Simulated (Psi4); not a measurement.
# C3H2O (propiolaldehyde) at MP2/pcseg-3 (density fitting, density fitting for correlation, sweep point 4)

What is the energy change on altering one bond length of C3H2O (propiolaldehyde) at MP2/pcseg-3 (density fitting, density fitting for correlation, sweep point 4)? 

The results are computed with Psi4 1.11.

## (1) Starting point

C3H2O: 6 atoms, total charge 0, spin state singlet. SMILES: `C#CC=O`. The coordinates come from a PBE0-D4/def2-TZVP relaxation.

Bond lengths: C1–C2 1.202 Å, C2–C3 1.444 Å, C3–O4 1.202 Å, C1–H5 1.066 Å, C3–H6 1.106 Å. Angles: C1–C2–C3 177.4°, C2–C3–O4 123.9°, C2–C1–H5 178.9°, C2–C3–H6 114.4°, O4–C3–H6 121.7°.

## (2) A single-point energy at MP2/pcseg-3 (density fitting, density fitting for correlation, sweep point 4)

Contents of input.inp:

```
memory 1600 MB

molecule {
  0 1
  C     -0.362100     1.068300    -1.031800
  C     -0.096200     0.205600    -0.238600
  C      0.272800    -0.794900     0.734400
  O     -0.319100    -1.829900     0.889400
  H     -0.613300     1.822400    -1.741500
  H      1.160000    -0.535700     1.342000
  symmetry c1
}

set {
  basis pcseg-3
  puream true
  scf_type df
  num_frozen_docc 4
}

energy("mp2")
```

Launch:

```bash
psi4 input.inp input.out -n 1
```

input.out:

```text
[...]
  Running in c1 symmetry.
[...]
  Nuclear repulsion =   89.271270824397206
[...]
  Multiplicity = 1
[...]
  Nalpha       = 14
  Nbeta        = 14
[...]
    Number of basis functions: 306
[...]
   @DF-RHF iter   1:  -189.52897765847285   -1.11954e+00   1.51170e-03 DIIS/ADIIS
[...]
   @DF-RHF iter  13:  -189.62360775628994   -1.17467e-10   4.11835e-09 DIIS
[...]
    Orbital Energies [Eh]
    ---------------------
    Doubly Occupied:
       1A    -20.579776     2A    -11.368201     3A    -11.273854
       4A    -11.261931     5A     -1.419574     6A     -1.074140
       7A     -0.919548     8A     -0.760295     9A     -0.717730
      10A     -0.670294    11A     -0.567569    12A     -0.465997
      13A     -0.433980    14A     -0.428124
[...]
  @DF-RHF Final Energy:  -189.62360775628994
   => Energetics <=
    Nuclear Repulsion Energy =             89.2712708243972060
    One-Electron Energy =                -433.9077313767534179
    Two-Electron Energy =                 155.0128527960662552
    Total Energy =                       -189.6236077562899425
[...]
 Multipole Moments:
 ------------------------------------------------------------------------------------
     Multipole            Electronic (a.u.)      Nuclear  (a.u.)        Total (a.u.)
 ------------------------------------------------------------------------------------
 L = 1.  Multiply by 2.5417464519 to convert [e a0] to [Debye]
 Dipole X            :         -0.2785097            0.7469126            0.4684029
 Dipole Y            :         -0.8259825            1.9709284            1.1449459
 Dipole Z            :          0.2930892           -0.6274852           -0.3343959
 Magnitude           :                                                    1.2814535
[...]
```

Wall time 7.8 s (1 thread of Intel Xeon Platinum 8488C (Sapphire Rapids), shared host); peak memory 0.73 GiB.

## (3) The distorted shape, same level

Contents of input.dat:

```
memory 1600 MB

molecule {
  0 1
  C     -0.161147     0.465040    -0.464059
  C      0.104753    -0.397660     0.329141
  C      0.473753    -1.398160     1.302141
  O     -0.118147    -2.433160     1.457141
  H     -0.613300     1.822400    -1.741500
  H      1.360953    -1.138960     1.909741
  symmetry c1
}

set basis pcseg-3
set puream true
set scf_type df
set num_frozen_docc 4

E = energy('mp2')
```

Launch:

```bash
psi4 input.dat output.dat -n 1
```

output.dat:

```text
[...]
  Running in c1 symmetry.
[...]
  Nuclear repulsion =   87.237531051647792
[...]
  Multiplicity = 1
[...]
  Nalpha       = 14
  Nbeta        = 14
[...]
    Number of basis functions: 306
[...]
   @DF-RHF iter   1:  -189.31872273296699   -1.15113e+00   1.63537e-03 DIIS/ADIIS
[...]
   @DF-RHF iter  13:  -189.44963134953042   -3.75053e-10   7.11463e-09 DIIS
[...]
    Orbital Energies [Eh]
    ---------------------
    Doubly Occupied:
       1A    -20.573591     2A    -11.362922     3A    -11.309626
       4A    -11.253482     5A     -1.413751     6A     -1.063207
       7A     -0.905222     8A     -0.730359     9A     -0.666102
      10A     -0.562009    11A     -0.528271    12A     -0.457771
      13A     -0.426698    14A     -0.420938
[...]
  @DF-RHF Final Energy:  -189.44963134953042
   => Energetics <=
    Nuclear Repulsion Energy =             87.2375310516477924
    One-Electron Energy =                -430.0264276057097277
    Two-Electron Energy =                 153.3392652045315003
    Total Energy =                       -189.4496313495304207
[...]
 Multipole Moments:
 ------------------------------------------------------------------------------------
     Multipole            Electronic (a.u.)      Nuclear  (a.u.)        Total (a.u.)
 ------------------------------------------------------------------------------------
 L = 1.  Multiply by 2.5417464519 to convert [e a0] to [Debye]
 Dipole X            :         -0.2116245            0.5655738            0.3539494
 Dipole Y            :         -1.0209136            2.5153065            1.4943929
 Dipole Z            :          0.4782541           -1.1398112           -0.6615570
 Magnitude           :                                                    1.6721687
[...]
```

Run time: 7.5 s. Hardware: 1 thread of Intel Xeon Platinum 8488C (Sapphire Rapids), shared host; peak memory 0.74 GiB.

## (4) What came out

At MP2/pcseg-3 (density fitting, density fitting for correlation, sweep point 4), 4 core orbitals frozen:

| quantity | value |
| --- | --- |
| first shape: total energy | -190.34517 Eh |
| first shape: HOMO energy (Hartree–Fock orbitals) | -11.65 eV |
| first shape: LUMO energy (Hartree–Fock orbitals) | 1.64 eV |
| first shape: HOMO–LUMO gap (Hartree–Fock orbitals) | 13.29 eV |
| first shape: correlation energy (4 core orbitals frozen) | -721.6 mEh |
| distorted shape: total energy | -190.19096 Eh |
| distorted shape: HOMO energy (Hartree–Fock orbitals) | -11.45 eV |
| distorted shape: LUMO energy (Hartree–Fock orbitals) | -0.72 eV |
| distorted shape: HOMO–LUMO gap (Hartree–Fock orbitals) | 10.73 eV |
| distorted shape: correlation energy (4 core orbitals frozen) | -741.3 mEh |
| energy change with the C1–H5 bond stretched from 1.066 to 1.918 Å | 4.196 eV |

In words: With the C1–H5 bond stretched from 1.066 to 1.918 Å the energy rises by 4.20 eV (405 kJ/mol). The first shape isn't relaxed at this level, so the change isn't measured from a minimum. A restricted reference can't describe the breaking bond well at this length.
